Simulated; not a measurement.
Consider the formal hydrolysis of a C–N bond: `C=C=NC(=N)Cl` + H₂O → `N=C(O)Cl` + `C=C=N`.

Gas-phase electronic energies from the program, PBE0-D4/def2-TZVP geometries. CCSD(T)/CBS is the MP2 limit (def2-TZVPP, def2-QZVPP) plus CCSD(T) − MP2 in def2-TZVPP, frozen cores. This one scheme is used for every species. DFT in def2-TZVPP. B3LYP here is the variant with VWN-RPA as its local correlation; programs differ in this. HSE06 is defined as in plane-wave codes. Each species was taken in one conformer, which may not be the lowest.

```json
{"level": "LDA (SPW92)", "ΔE (kJ/mol)": "-24.2", "difference from CCSD(T)/CBS": "-12.1"}
{"level": "PBE-D4", "ΔE (kJ/mol)": "-18.7", "difference from CCSD(T)/CBS": "-6.6"}
{"level": "revPBE-D4", "ΔE (kJ/mol)": "-14.6", "difference from CCSD(T)/CBS": "-2.5"}
{"level": "BLYP-D4", "ΔE (kJ/mol)": "-14.8", "difference from CCSD(T)/CBS": "-2.7"}
{"level": "r2SCAN-D4", "ΔE (kJ/mol)": "-23.4", "difference from CCSD(T)/CBS": "-11.3"}
{"level": "B97M-V", "ΔE (kJ/mol)": "-24.8", "difference from CCSD(T)/CBS": "-12.7"}
{"level": "PBE0-D4", "ΔE (kJ/mol)": "-20.4", "difference from CCSD(T)/CBS": "-8.3"}
{"level": "r2SCANh-D4", "ΔE (kJ/mol)": "-23.5", "difference from CCSD(T)/CBS": "-11.4"}
{"level": "HSE06-D4", "ΔE (kJ/mol)": "-20.4", "difference from CCSD(T)/CBS": "-8.3"}
{"level": "BHLYP-D4", "ΔE (kJ/mol)": "-20.7", "difference from CCSD(T)/CBS": "-8.6"}
{"level": "CAM-B3LYP-D4", "ΔE (kJ/mol)": "-22.2", "difference from CCSD(T)/CBS": "-10.1"}
{"level": "ωB97X-V", "ΔE (kJ/mol)": "-24.7", "difference from CCSD(T)/CBS": "-12.6"}
{"level": "ωB97M-V", "ΔE (kJ/mol)": "-24.0", "difference from CCSD(T)/CBS": "-11.9"}
{"level": "B2PLYP", "ΔE (kJ/mol)": "-19.6", "difference from CCSD(T)/CBS": "-7.5"}
{"level": "PBE", "ΔE (kJ/mol)": "-22.8", "difference from CCSD(T)/CBS": "-10.7"}
{"level": "revPBE", "ΔE (kJ/mol)": "-22.8", "difference from CCSD(T)/CBS": "-10.7"}
{"level": "BLYP", "ΔE (kJ/mol)": "-22.5", "difference from CCSD(T)/CBS": "-10.4"}
{"level": "r2SCAN", "ΔE (kJ/mol)": "-24.8", "difference from CCSD(T)/CBS": "-12.7"}
{"level": "PBE0", "ΔE (kJ/mol)": "-24.1", "difference from CCSD(T)/CBS": "-12.0"}
{"level": "B3LYP", "ΔE (kJ/mol)": "-23.5", "difference from CCSD(T)/CBS": "-11.4"}
{"level": "r2SCANh", "ΔE (kJ/mol)": "-25.0", "difference from CCSD(T)/CBS": "-12.9"}
{"level": "r2SCAN0", "ΔE (kJ/mol)": "-25.3", "difference from CCSD(T)/CBS": "-13.2"}
{"level": "BHLYP", "ΔE (kJ/mol)": "-25.8", "difference from CCSD(T)/CBS": "-13.7"}
{"level": "CAM-B3LYP", "ΔE (kJ/mol)": "-26.1", "difference from CCSD(T)/CBS": "-14.0"}
{"level": "LC-ωPBE", "ΔE (kJ/mol)": "-26.9", "difference from CCSD(T)/CBS": "-14.8"}
{"level": "HF/def2-SVP", "ΔE (kJ/mol)": "-39.0", "difference from CCSD(T)/CBS": "-26.9"}
{"level": "MP2/def2-SVP", "ΔE (kJ/mol)": "-23.4", "difference from CCSD(T)/CBS": "-11.3"}
{"level": "CCSD/def2-SVP", "ΔE (kJ/mol)": "-28.7", "difference from CCSD(T)/CBS": "-16.6"}
{"level": "CCSD(T)/def2-SVP", "ΔE (kJ/mol)": "-26.9", "difference from CCSD(T)/CBS": "-14.8"}
{"level": "HF/def2-TZVPP", "ΔE (kJ/mol)": "-31.1", "difference from CCSD(T)/CBS": "-19.0"}
{"level": "MP2/def2-TZVPP", "ΔE (kJ/mol)": "-10.6", "difference from CCSD(T)/CBS": "1.5"}
{"level": "SCS-MP2/def2-TZVPP", "ΔE (kJ/mol)": "-13.6", "difference from CCSD(T)/CBS": "-1.5"}
{"level": "CCSD/def2-TZVPP", "ΔE (kJ/mol)": "-18.9", "difference from CCSD(T)/CBS": "-6.8"}
{"level": "CCSD(T)/def2-TZVPP", "ΔE (kJ/mol)": "-16.3", "difference from CCSD(T)/CBS": "-4.2"}
{"level": "HF/def2-QZVPP", "ΔE (kJ/mol)": "-30.2", "difference from CCSD(T)/CBS": "-18.1"}
{"level": "MP2/def2-QZVPP", "ΔE (kJ/mol)": "-7.9", "difference from CCSD(T)/CBS": "4.2"}
{"level": "SCS-MP2/def2-QZVPP", "ΔE (kJ/mol)": "-11.0", "difference from CCSD(T)/CBS": "1.1"}
{"level": "HF/CBS(def2)", "ΔE (kJ/mol)": "-30.1", "difference from CCSD(T)/CBS": "-18.0"}
{"level": "MP2/CBS(def2)", "ΔE (kJ/mol)": "-6.4", "difference from CCSD(T)/CBS": "5.7"}
{"level": "CCSD/CBS(def2)", "ΔE (kJ/mol)": "-14.7", "difference from CCSD(T)/CBS": "-2.6"}
{"level": "CCSD(T)/CBS", "ΔE (kJ/mol)": "-12.1", "difference from CCSD(T)/CBS": "0"}
```

Largest T1 diagnostic among the species: 0.015.

Leaving LDA and LC-ωPBE aside and taking each functional with its dispersion term where it has one, the values spread over 10.2 kJ/mol, from B97M-V to revPBE-D4. The D4 term adds +6.2 kJ/mol with B3LYP and +3.7 kJ/mol with PBE0; it sums over pairs of atoms, weighted by their polarisabilities, and B3LYP, whose exchange is more repulsive, gets the larger term. In def2-TZVPP, CCSD(T) changes the Hartree–Fock value by +14.8 kJ/mol (the triples alone add +2.5 kJ/mol) and MP2 changes it by +20.5 kJ/mol.

CCSD(T)/CBS has its own doubt, a few kJ/mol and more with outer-core shells, so smaller differences from it don't rank the levels.

Wall times of runs on species here (3 to 9 atoms): CCSD(T)/def2-SVP single point (4 runs), 0.15 to 4 s each; PBE0-D4/def2-TZVPP single point (4 runs), 0.2 to 2.2 s each; B3LYP-D4/def2-TZVPP single point (4 runs), 0.25 to 3.3 s each; wB97X-V/def2-TZVPP single point (4 runs), 0.5 to 5.5 s each; MP2/def2-QZVPP single point (2 runs), 10 to 14 s each; PBE0-D4/def2-TZVP vibrational analysis (4 runs), 0.8 s to 1.8 min each. They ran on 2 to 4 threads of various AMD EPYC and Arm Neoverse processors (where recorded). Some hosts were shared, and the program was a development build.
